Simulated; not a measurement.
**Energy profile**

The step: CH₂O₂S ([OH][C]([OH])[S]) + HF → CH₂O₂S ([O][C]([OH])[SH]) + HF; bonds formed: H1–F7, S5–H6; bonds broken: H1–O2, H6–F7 (atoms numbered as in the saddle structure below).

```xyz
8
angstrom
H 0.1678 0.6643 1.1416
O -0.4986 -0.2036 0.8161
C -0.2507 -0.4435 -0.4006
O -0.9193 -1.4183 -0.9745
S 0.8801 0.4027 -1.3376
H 1.1548 1.2428 -0.0568
F 0.9853 1.5551 1.1276
H -1.5193 -1.7994 -0.3159
```

Electronic energies by CCSD(T) at an estimated basis limit (MP2 extrapolated from triple and quadruple zeta, plus CCSD(T) − MP2 in triple zeta), on PBE0-D4/def2-TZVP structures; CH$_{3}$FO$_{2}$S, singlet; no counterpoise correction. Computed with an electronic-structure code (basis: def2-TZVPP and def2-QZVPP); correlated methods freeze the cores. Extrapolation: Hartree–Fock as exp(−7.88 √X), correlation as X^−2.97.

(1) Give the profile in eV, counted from the separated reactants. (To be estimated.)

No T1 diagnostic of these runs exceeds 0.017.

Results:

(1) By the calculation:
```csv
point,eV
"separated: CH$_{2}$O$_{2}$S (linked as [OH][C]([OH])[S]; H1, O2, C3, O4, S5, H8; singlet) + HF (H6, F7; singlet)",0.000
start structure,-0.481
saddle,-0.075
end structure,-0.745
```
The saddle lies below the separated reactants: the barrier is submerged.

For scale, one of the runs: CCSD(T)/def2-TZVPP, 208 basis functions, launched by `dft run in.yaml --threads 4 --pin off --events-out ev --progress --plain --max-ram 9574MiB`. Hardware: 4 CPU threads of an Arm Neoverse V1, shared host. Wall time 91 s; peak host memory 3 GiB.
